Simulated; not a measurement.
Input file:

```yaml
crystal:
  periodic: [false, false, false]
  atoms:
    - {symbol: Al, position_ang: [-0.107786, 0.097858, -1.105542]}
    - {symbol: N, position_ang: [-0.107786, 0.097858, -1.105542]}
    - {symbol: H, position_ang: [-0.031166, 1.234377, 1.499761]}
    - {symbol: H, position_ang: [0.051943, 0.899715, -1.572104]}
    - {symbol: H, position_ang: [-0.051116, -0.762150, -1.866935]}
basis:
  gaussian: {orbitals: cc-pVDZ}
magnetization: {spin_polarized: false, initial_magnetization: 1}
correlation: {method: sc_nevpt2, electrons: valence, active_space: {window: {electrons: 7, orbitals: 4}, states: [{multiplicity: 2, weights: [1, 1, 0.5, 0.5]}], root: 2}}
```

```sh
$ dft run in.yaml --threads 1 --pin off --events-out ev --progress --plain --max-ram 2393MiB
```

(1) One thing in this input was set wrong on purpose, beside settings that are merely unusual. What is the gravest fault, and what does the program do?

Results:

(1) Atoms on top of each other. How the run ends: refused.
```
Error: two nuclei lie on one point
```

Cost: the run behind this (5 atoms in its input) lasted 0.08 s of wall time on one thread of Intel Xeon at 2.5 GHz. The host was shared, so the time is rough. The program was a development build.
